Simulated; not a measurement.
## How far a parabola holds: energy against volume of antifluorite Na₂Se

Results of PBEsol (PAW) for antifluorite Na₂Se. Run with plane-wave cutoff 520 eV, 8×8×8 k mesh, Fermi–Dirac smearing 0.01 eV, scalar-relativistic PAW data made under PBE. The cell has no free parameter but its volume, all volumes share cutoff and mesh, and the runs aren't spin-polarised. Energies are free energies at the run's smearing, counted from the lowest row; static lattice.

| V (Å³/atom) | E (meV/atom) |
|---|---|
| 24.844 | 3.51 |
| 25.362 | 0.85 |
| 25.879 | 0.00 |
| 26.397 | 0.78 |
| 26.914 | 3.03 |
| 27.432 | ? |

Fit E of the 5 rows that show it with a parabola. With u = V - 25.9, the rows have u = -1.0560, -0.5380, -0.0210, 0.4970, 1.0140. Least squares gives E = -0.005 - 0.0714·u + 3.0539·u². Residuals (row less fit): 0.034, -0.067, 0.002, 0.066, -0.033; standard error 0.075 (degrees of freedom: 2). The fitted curve has its minimum at V = 25.9, where E = -0.01. Its curvature is d²E/dV² = 2 × 3.0539 meV/Å⁶, so B = V0·d²E/dV² × 0.1602 = 25.4 GPa.

Q: What does the fit predict for E at V = 27.432, and how far is the calculated value from it?

A: u = 1.5320, so E = -0.005 - 0.0714 × 1.5320 + 3.0539 × 1.5320² = 7.053 meV/atom. The calculation gives 6.60 meV/atom, 0.453 meV/atom below the prediction (6.9 % of the range of E in the table). The row lies outside the fitted rows, so this is an extrapolation. From the scatter of the fitted rows alone, a prediction at this place has a standard error of 0.177 meV/atom, so the miss is 2.6 times that.

The residuals are curvature that a parabola lacks, not noise. A solid that stiffens under compression and softens on expansion lies above the parabola at the compressed end and under it at the expanded end, as this row does. A third-order Birch-Murnaghan fit to the whole scan has B0 = 25.2 GPa. Only scans are tabulated whose curvature falls smoothly with volume, and where the parabola meets the shown rows within 5 % of their range and misses the end by 0.1 meV or more.
